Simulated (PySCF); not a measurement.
Intended: H₂S, triplet, at the geometry of the source list (a higher spin typed on purpose: for a closed-shell molecule this is an excited state), PBE0/cc-pVDZ (PySCF).

PySCF was given this input:
```python
from pyscf import gto, scf, dft

mol = gto.Mole()
mol.atom = '''
    S    -0.02500000    0.61070000    0.02050000
    H    -0.94330000   -0.34510000    0.00010000
    H     0.96820000   -0.26560000   -0.02070000
'''
mol.basis = 'cc-pvdz'
mol.spin = 2
mol.verbose = 4
mol.build()

mf = dft.UKS(mol)
mf.xc = '25*HF + 0.75*PBE, PBE'
mf.kernel()
```

The log (banner, timings and long lists left out):

```
cycle= 8 E= -1081.53177649763  delta_E= -0.00854  |g|= 0.739  |ddm|= 0.283
cycle= 9 E= -1081.59431712705  delta_E= -0.0625  |g|= 0.586  |ddm|= 0.183
cycle= 10 E= -1081.63667615415  delta_E= -0.0424  |g|= 0.555  |ddm|= 0.134
cycle= 11 E= -1081.60558849464  delta_E= 0.0311  |g|= 0.493  |ddm|= 0.128
cycle= 12 E= -1081.41685609428  delta_E= 0.189  |g|= 0.432  |ddm|= 0.844
cycle= 13 E= -1081.42141773439  delta_E= -0.00456  |g|= 0.361  |ddm|= 0.0948
cycle= 14 E= -1081.39904338047  delta_E= 0.0224  |g|= 0.305  |ddm|= 0.312
cycle= 15 E= -1081.40966491623  delta_E= -0.0106  |g|= 0.224  |ddm|= 0.161
cycle= 16 E= -1081.41953848824  delta_E= -0.00987  |g|= 0.193  |ddm|= 0.0746
cycle= 17 E= -1081.4320120452  delta_E= -0.0125  |g|= 0.149  |ddm|= 0.257
cycle= 18 E= -1081.4437085186  delta_E= -0.0117  |g|= 0.149  |ddm|= 0.133
cycle= 19 E= -1081.45181141214  delta_E= -0.0081  |g|= 0.129  |ddm|= 0.094
cycle= 20 E= -1081.46375844935  delta_E= -0.0119  |g|= 0.122  |ddm|= 0.151
cycle= 21 E= -1081.4585532871  delta_E= 0.00521  |g|= 0.117  |ddm|= 0.0769
cycle= 22 E= -1081.45666114415  delta_E= 0.00189  |g|= 0.117  |ddm|= 0.0308
cycle= 23 E= -1081.45806244595  delta_E= -0.0014  |g|= 0.119  |ddm|= 0.024
cycle= 24 E= -1081.45930564782  delta_E= -0.00124  |g|= 0.117  |ddm|= 0.0258
cycle= 25 E= -1081.46118025711  delta_E= -0.00187  |g|= 0.119  |ddm|= 0.0243
cycle= 26 E= -1081.45591947454  delta_E= 0.00526  |g|= 0.114  |ddm|= 0.109
cycle= 27 E= -1081.45443891267  delta_E= 0.00148  |g|= 0.113  |ddm|= 0.022
cycle= 28 E= -1081.45440652645  delta_E= 3.24e-05  |g|= 0.112  |ddm|= 0.0238
cycle= 29 E= -1081.46321959467  delta_E= -0.00881  |g|= 0.113  |ddm|= 0.101
cycle= 30 E= -1081.45328190885  delta_E= 0.00994  |g|= 0.113  |ddm|= 0.116
cycle= 31 E= -1081.45997334589  delta_E= -0.00669  |g|= 0.113  |ddm|= 0.0764
cycle= 32 E= -1081.45464184751  delta_E= 0.00533  |g|= 0.113  |ddm|= 0.0612
cycle= 33 E= -1081.45838980525  delta_E= -0.00375  |g|= 0.113  |ddm|= 0.0458
cycle= 34 E= -1081.45521625292  delta_E= 0.00317  |g|= 0.113  |ddm|= 0.0744
cycle= 35 E= -1081.45481796623  delta_E= 0.000398  |g|= 0.112  |ddm|= 0.0669
cycle= 36 E= -1081.45409762016  delta_E= 0.00072  |g|= 0.112  |ddm|= 0.025
cycle= 37 E= -1081.45675139454  delta_E= -0.00265  |g|= 0.112  |ddm|= 0.0382
cycle= 38 E= -1081.46333720835  delta_E= -0.00659  |g|= 0.113  |ddm|= 0.0785
cycle= 39 E= -1081.45339560204  delta_E= 0.00994  |g|= 0.115  |ddm|= 0.119
cycle= 40 E= -1081.45668108584  delta_E= -0.00329  |g|= 0.113  |ddm|= 0.0454
cycle= 41 E= -1081.46086535476  delta_E= -0.00418  |g|= 0.113  |ddm|= 0.0814
cycle= 42 E= -1081.4559113573  delta_E= 0.00495  |g|= 0.113  |ddm|= 0.0734
cycle= 43 E= -1081.45101837528  delta_E= 0.00489  |g|= 0.114  |ddm|= 0.0769
cycle= 44 E= -1081.45072206853  delta_E= 0.000296  |g|= 0.113  |ddm|= 0.0689
cycle= 45 E= -1081.47271061305  delta_E= -0.022  |g|= 0.124  |ddm|= 0.252
cycle= 46 E= -1081.43728979284  delta_E= 0.0354  |g|= 0.129  |ddm|= 0.399
cycle= 47 E= -1081.4479839056  delta_E= -0.0107  |g|= 0.123  |ddm|= 0.16
cycle= 48 E= -1081.44968805668  delta_E= -0.0017  |g|= 0.123  |ddm|= 0.0288
cycle= 49 E= -1081.44452615111  delta_E= 0.00516  |g|= 0.126  |ddm|= 0.0701
cycle= 50 E= -1081.44799376406  delta_E= -0.00347  |g|= 0.124  |ddm|= 0.0469
SCF not converged.
SCF energy = -1081.44799376406 after 50 cycles  <S^2> = 3.2677597  2S+1 = 3.7511383
```

Task: Find the mistake and give the fix.

Result: Exact exchange was typed in per cent. The run doesn't converge: `SCF not converged.`. Mend: '0.25*HF + 0.75*PBE, PBE'.
```diff
 mf = dft.UKS(mol)
-mf.xc = '25*HF + 0.75*PBE, PBE'
+mf.xc = 'pbe0'
 mf.kernel()
```
The mended run converges to -399.02837 Eh.
